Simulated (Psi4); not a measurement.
# NH2 (SMILES [NH2]) at UPBE/6-31G(d) (spherical functions, sweep point 8)

What is the vertical electron affinity of NH2 at UPBE/6-31G* (spherical functions, sweep point 8)? 

The results are computed with Psi4 1.11.

4 further runs of the same task are left out: 4 set aside as unsound or not needed.

## (1) Starting point

The species is NH2 (3 atoms), meant as a doublet with charge 0. As SMILES, `[NH2]`. The shape is that of a GFN2-xTB optimisation.

Bond lengths: N1–H2 1.014 Å, N1–H3 1.014 Å. Angles: H2–N1–H3 110.0°.

## (2) The energy at UPBE/6-31G(d) (spherical functions, sweep point 8)

The input, calc.inp:

```
memory 1600 mb

molecule system {
  0 2
  N      0.58048607    -0.34432700     0.28618012
  H      0.29400359     1.55006675     0.33030523
  H     -0.87448966    -1.20572086    -0.61646646
  units au
  symmetry c1
}

set globals {
  basis                6-31G*
  reference            uks
  puream               true
  scf_type             pk
  dft_radial_points    250
  dft_spherical_points 1202
  maxiter              100
}

e, wfn = energy("pbe", return_wfn=True)
```

Command:

```bash
psi4 -n 1 calc.inp calc.out
```

calc.out:

```text
[...]
  Running in c1 symmetry.
[...]
  Nuclear repulsion =    7.623248643408305
[...]
  Multiplicity = 2
[...]
  Nalpha       = 5
  Nbeta        = 4
[...]
    Number of basis functions: 18
[...]
   @UKS iter   1:   -55.67267991343994   -2.21804e-01   2.79076e-02 ADIIS/DIIS
[...]
   @UKS iter   8:   -55.79281472159444   -2.78632e-10   1.42067e-07 DIIS
[...]
   @S^2 Observed:                7.524087167E-01
[...]
    Orbital Energies [Eh]
    ---------------------
    Alpha Occupied:
       1A    -14.010093     2A     -0.770303     3A     -0.432179
       4A     -0.253392     5A     -0.250844
    Alpha Virtual:
       6A      0.061161     7A      0.134587     8A      0.612264
       9A      0.664823    10A      0.673299    11A      0.750977
      12A      0.850017    13A      1.037077    14A      1.572477
      15A      1.611969    16A      1.614262    17A      2.040726
      18A      2.315629
    Beta Occupied:
[...]
  @UKS Final Energy:   -55.79281472159444
   => Energetics <=
    Nuclear Repulsion Energy =              7.6232486434083047
    One-Electron Energy =                 -90.3553492110641798
    Two-Electron Energy =                  34.4794838545914857
    DFT Exchange-Correlation Energy =      -7.5401980085300515
    Empirical Dispersion Energy =           0.0000000000000000
    VV10 Nonlocal Energy =                  0.0000000000000000
    Total Energy =                        -55.7928147215944392
[...]
 Multipole Moments:
 ------------------------------------------------------------------------------------
     Multipole            Electronic (a.u.)      Nuclear  (a.u.)        Total (a.u.)
 ------------------------------------------------------------------------------------
 L = 1.  Multiply by 2.5417464519 to convert [e a0] to [Debye]
 Dipole X            :          0.1738009           -0.8411302           -0.6673293
 Dipole Y            :         -0.0928959            0.4500467            0.3571508
 Dipole Z            :         -0.0000000            0.0000000           -0.0000000
 Magnitude           :                                                    0.7568917
[...]
```

It took 9.9 s on 1 thread of Intel Xeon 6975P-C (Granite Rapids), shared host; peak memory 0.75 GiB.

## (3) The singlet anion at the same level

The input, calc.in:

```
memory 1600 MB

molecule mol {
  -1 1
  N      0.58048607    -0.34432700     0.28618012
  H      0.29400359     1.55006675     0.33030523
  H     -0.87448966    -1.20572086    -0.61646646
  units au
  symmetry c1
}

set globals {
  basis                6-31G*
  puream               true
  scf_type             pk
  dft_radial_points    250
  dft_spherical_points 1202
}

energy_value, wavefunction = energy("pbe", return_wfn=True)
```

Command:

```bash
psi4 -n 1 calc.in calc.out
```

calc.out:

```text
Psi4 1.11 release

   => Loading Basis Set <=

    Name: 6-31G*
    Role: ORBITAL
    Keyword: BASIS

         ---------------------------------------------------------
                                   SCF
                              RKS Reference
                        1 Threads,   1525 MiB Core
         ---------------------------------------------------------

  ==> Geometry <==

    Molecular point group: c1
    Full point group: Cs

    Geometry (in Bohr), charge = -1, multiplicity = 1:

       Center              X                  Y                   Z               Mass
    ------------   -----------------  -----------------  -----------------  -----------------
         N            0.122002821358    -0.065277616019    -0.000000000000    14.003074004430
         H           -0.106836711053     1.837451840610     0.000000000000     1.007825032230
         H           -1.588313222312    -0.930461779122     0.000000000000     1.007825032230

  Running in c1 symmetry.

  Rotational constants: A =     28.25422  B =     12.12085  C =      8.48210 [cm^-1]
  Rotational constants: A = 847040.16231  B = 363374.01474  C = 254286.83029 [MHz]
  Nuclear repulsion =    7.623248643408305

  Charge       = -1
  Multiplicity = 1
  Electrons    = 10
  Nalpha       = 5
  Nbeta        = 5

  ==> Algorithm <==

  SCF Algorithm Type is PK.
  DIIS enabled.
  MOM disabled.
  Fractional occupation disabled.
  Guess Type is SAD.
  Energy threshold   = 1.00e-06
  Density threshold  = 1.00e-06
  Integral threshold = 1.00e-12

  ==> Primary Basis <==

  Basis Set: 6-31G*
    Blend: 6-31G*
    Number of shells: 10
    Number of basis functions: 18
    Number of Cartesian functions: 19
    Spherical Harmonics?: true
    Max angular momentum: 2

  ==> DFT Potential <==

   => LibXC <=

    Version 7.1.2

   => Composite Functional: PBE <=

    PBE GGA Exchange-Correlation Functional

    Deriv               =              1
    GGA                 =           TRUE
    Meta                =          FALSE

    Exchange Hybrid     =          FALSE
    MP2 Hybrid          =          FALSE

   => Exchange Functionals <=

    1.0000     XC_GGA_X_PBE

   => Correlation Functionals <=

    1.0000     XC_GGA_C_PBE

   => LibXC Density Thresholds  <==

    XC_GGA_C_PBE:  1.00E-12
    XC_GGA_X_PBE:  1.00E-15

   => Molecular Quadrature <=

    Radial Scheme          =       TREUTLER
    Pruning Scheme         =           NONE
    Nuclear Scheme         =       TREUTLER

    Blocking Scheme        =         OCTREE
    BS radius alpha        =              1
    Pruning alpha          =              1
    Radial Points          =            250
    Spherical Points       =           1202
    Total Points           =         858438
    Total Blocks           =           5771
    Max Points             =            256
    Max Functions          =             18
    Weights Tolerance      =       1.00E-15

  ==> Integral Setup <==

  Using in-core PK algorithm.
   Calculation information:
      Number of atoms:                   3
      Number of AO shells:              10
      Number of primitives:             23
      Number of atomic orbitals:        19
      Number of basis functions:        18

      Integral cutoff                 1.00e-12
      Number of threads:                 1

  Performing in-core PK
  Using 29412 doubles for integral storage.
  We computed 1540 shell quartets total.
  Whereas there are 1540 unique shell quartets.

  ==> DiskJK: Disk-Based J/K Matrices <==

    J tasked:                  Yes
    K tasked:                   No
    wK tasked:                  No
    Memory [MiB]:              698
    Schwarz Cutoff:          1E-12

  Cached 100.0% of DFT collocation blocks in 0.435 [GiB].

  Minimum eigenvalue in the overlap matrix is 4.7679508603E-02.
  Reciprocal condition number of the overlap matrix is 1.3823189159E-02.
    Using symmetric orthogonalization.

  ==> Pre-Iterations <==

  SCF Guess: Superposition of Atomic Densities via on-the-fly atomic UHF (no occupation information).

   -------------------------
    Irrep   Nso     Nmo
   -------------------------
     A         18      18
   -------------------------
    Total      18      18
   -------------------------

  ==> Iterations <==

                        Total Energy        Delta E     RMS |[F,P]|

   @RKS iter SAD:   -55.45087604099268   -5.54509e+01   0.00000e+00
   @RKS iter   1:   -55.30460961803348    1.46266e-01   5.49932e-02 ADIIS/DIIS
   @RKS iter   2:   -54.45905666851299    8.45553e-01   7.75804e-02 ADIIS/DIIS
   @RKS iter   3:   -55.72842506783698   -1.26937e+00   1.40207e-02 ADIIS/DIIS
   @RKS iter   4:   -55.75521477861483   -2.67897e-02   1.88278e-03 ADIIS/DIIS
   @RKS iter   5:   -55.75568981102003   -4.75032e-04   4.10901e-04 ADIIS/DIIS
   @RKS iter   6:   -55.75571559356653   -2.57825e-05   3.81927e-05 DIIS
   @RKS iter   7:   -55.75571579942676   -2.05860e-07   4.29017e-06 DIIS
   @RKS iter   8:   -55.75571580222644   -2.79968e-09   2.00736e-07 DIIS
  Energy and wave function converged.

  ==> Post-Iterations <==

   Electrons on quadrature grid:
      Ntotal   =   10.0000000000 ; deviation = 4.927e-11

    Orbital Energies [Eh]
    ---------------------

    Doubly Occupied:

       1A    -13.555552     2A     -0.336157     3A     -0.038551
       4A      0.153326     5A      0.220247

    Virtual:

       6A      0.365262     7A      0.443362     8A      1.011608
       9A      1.030756    10A      1.040973    11A      1.132604
      12A      1.219028    13A      1.423859    14A      2.038583
      15A      2.040889    16A      2.078448    17A      2.485722
      18A      2.718249

    Final Occupation by Irrep:
              A
    DOCC [     5 ]
    NA   [     5 ]
    NB   [     5 ]

  @RKS Final Energy:   -55.75571580222644

   => Energetics <=

    Nuclear Repulsion Energy =              7.6232486434083047
    One-Electron Energy =                 -94.0389749743086867
    Two-Electron Energy =                  38.5071287874088171
    DFT Exchange-Correlation Energy =      -7.8471182587348718
    Empirical Dispersion Energy =           0.0000000000000000
    VV10 Nonlocal Energy =                  0.0000000000000000
    Total Energy =                        -55.7557158022264403

Computation Completed

Properties will be evaluated at   0.000000,   0.000000,   0.000000 [a0]

Properties computed using the SCF density matrix

 Multipole Moments:

 ------------------------------------------------------------------------------------
     Multipole            Electronic (a.u.)      Nuclear  (a.u.)        Total (a.u.)
 ------------------------------------------------------------------------------------

 L = 1.  Multiply by 2.5417464519 to convert [e a0] to [Debye]
 Dipole X            :          0.3830916           -0.8411302           -0.4580385
 Dipole Y            :         -0.2047997            0.4500467            0.2452471
 Dipole Z            :          0.0000000            0.0000000            0.0000000
 Magnitude           :                                                    0.5195627

 ------------------------------------------------------------------------------------

	total time  =          6 seconds =       0.10 minutes

    Psi4 run time: 0:00:05.73
```

Wall time 6.6 s (1 thread of Intel Xeon 6975P-C (Granite Rapids), shared host); peak memory 0.75 GiB.

## (4) What came out

Level: UPBE/6-31G* (spherical functions, sweep point 8).

| quantity | value |
| --- | --- |
| doublet NH2: total energy | -55.79281 Eh |
| doublet NH2: dipole moment | 1.92 D |
| doublet NH2: HOMO energy (highest over α and β) | -6.22 eV |
| doublet NH2: LUMO energy (lowest over α and β) | -3.76 eV |
| doublet NH2: ⟨S²⟩ | 0.752 |
| singlet anion: total energy | -55.75572 Eh |
| singlet anion: HOMO energy | 5.99 eV |
| singlet anion: LUMO energy | 9.94 eV |
| singlet anion: HOMO–LUMO gap (to an unbound level, set by the basis) | 3.95 eV |
| vertical electron affinity (to the singlet anion) | -1.010 eV |

In words: The anion lies 1.01 eV (97 kJ/mol) above the neutral: the electron isn't bound at this level, and such a value depends on the basis. Without diffuse functions anions come out too high. The HOMO (singlet anion) lies at positive energy, 5.99 eV, as semi-local functionals often give for anions; only total energies tell whether the electron is bound.
